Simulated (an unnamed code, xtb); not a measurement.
Species: CHN, charge 0, multiplicity 3. SMILES of the parent species: [C-]#[NH+]
Structure (B3LYP-D3(BJ)/def2-TZVP (unnamed code) minimum search):
```
N
C 1 1.2552
H 1 1.0401 2 113.70
```
Charge 0, spin multiplicity 3.

Harmonic wavenumbers from GFN2-xTB (xtb, at its own minimum), cm⁻¹: 1201, 1824, 2753.

**Question.** Give the harmonic wavenumbers at B3LYP-D3(BJ)/def2-TZVP (unnamed code, finite differences of forces, unscaled).

**Answer.** 1161, 1585, 3073 cm⁻¹. Zero-point energy 8.3 kcal/mol.

**Question.** From these and the geometry, give the ideal-gas thermochemistry at 298.15 K and 1 atm (rigid rotor, harmonic oscillator).

**Answer.** Point group Cs, rotational symmetry number 1. Rotational constants 633.2, 44.98, 42 GHz. S(trans) 35.82, S(rot) 16.25, S(vib) 0.06, S(elec, spin only) 2.18, S 54.3 cal/(mol K). H(298) - H(0) 2.38 kcal/mol; G - E(el) -5.5 kcal/mol.
